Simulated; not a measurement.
Job for the program: R-B2PLYP/def2-TZVPPD on SiH4 (SMILES [SiH4]). Files ending in .json are basis or fitting sets from the Basis Set Exchange.

Input:
```yaml
crystal:
  periodic: [false, false, false]
  atoms:
    - {symbol: Si, position_ang: [-0.09559862, 0.11065983, -0.15922207]}
    - {symbol: H, position_ang: [-0.20768845, -1.14787797, 0.61127498]}
    - {symbol: H, position_ang: [-1.44791547, 0.59387152, -0.51598119]}
    - {symbol: H, position_ang: [0.68626272, -0.13495584, -1.39233219]}
    - {symbol: H, position_ang: [0.59194405, 1.12906298, 0.66522949]}
basis:
  gaussian:
    orbitals: def2-TZVPPD.json
hamiltonian:
  xc: {name: B2PLYP}
magnetization: {spin_polarized: false}
correlation: {electrons: outside_noble_gas}
scf: {lower_state_search: off}
```

### Question
Predict the final total energy.

### Answer
-291.7602 hartree.
